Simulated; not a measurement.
System: rock-salt YN. Method: PBE0 (PAW).

Settings: plane-wave cutoff 520 eV, 10×10×10 k mesh, scalar-relativistic PAW data made under PBE.

Cell (relaxed at this level):

```xyz
2
Lattice="0.0000 2.4413 2.4413 2.4413 0.0000 2.4413 2.4413 2.4413 0.0000" Properties=species:S:1:pos:R:3 pbc="T T T"
Y      0.0000     0.0000     0.0000
N      2.4413     2.4413     2.4413
```

### Question
Predict the Voigt–Reuss–Hill bulk modulus, elastic constant C11, Young modulus, elastic constant C12 and elastic constant C44.

### Answer

- Voigt–Reuss–Hill bulk modulus: 173 GPa
- elastic constant C11: 336 GPa
- Young modulus: 313 GPa
- elastic constant C12: 90.7 GPa
- elastic constant C44: 137 GPa

Note: the run passed through a metallic state, so it can have ended on another state than the lowest.

Elastic constants are with the ions relaxed.

Static lattice: no zero-point or thermal effects.

Cost on a shared machine: roughly 40 core-minutes.

The program is a code for electronic structure.
